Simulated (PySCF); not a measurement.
**Predicted spectroscopic data**

A single conformation, no relativistic terms, equivalent nuclei averaged, isolated molecule. GIAO PBE0/pcSseg-1 shieldings; GFN2-xTB structure; PySCF 2.14.

Referencing at the same level of theory: 1H (σ = 31.72 ppm) and 13C (σ = 186.93 ppm) vs TMS. Where no couplings were computed, multiplicities follow the n + 1 count of equivalent neighbours, and m marks all less simple cases (inequivalent or close neighbours, rings, F or P nearby). Acid and N–H amide carbonyl carbons lie up to 10 ppm further downfield in solution (hydrogen bonding). Shifts are as computed. Against solution values, carbons near 30 ppm lie about +3 ppm off and those near 130 ppm about +5 ppm. Of 1211 compounds with measured shifts, 218 miss one by over three times the rms of a fit or turn the order of signals round; such compounds aren't used in these exercises. Groups on amide-type nitrogens are kept apart (slow C–N rotation). OH and NH positions are gas-phase values without hydrogen bonding to other molecules.

**1.** SMILES CC(C)C(N)=O, C4H9NO. 1H NMR (400 MHz, computed): δ 4.70 (br, 1H), 4.46 (br, 1H), 1.98 (sept, 1H), 1.17 (d, 6H). 13C{1H} NMR (computed): δ 177.4, 38.0, 21.9.

**2.** `CCCC(N)=O`, C4H9NO. 1H NMR (400 MHz, computed): δ 4.69 (br, 1H), 4.53 (br, 1H), 1.95 (t, 2H), 1.67 (m, 2H), 0.97 (t, 3H). 13C{1H} NMR (computed): δ 172.6, 39.2, 21.5, 15.9.

Cost: of two timed runs behind this (PBE0/pcSseg-1 NMR shielding; inputs of 15 atoms), the shorter took 17 s of wall time and the longer 34 s, on one thread (processor not recorded).
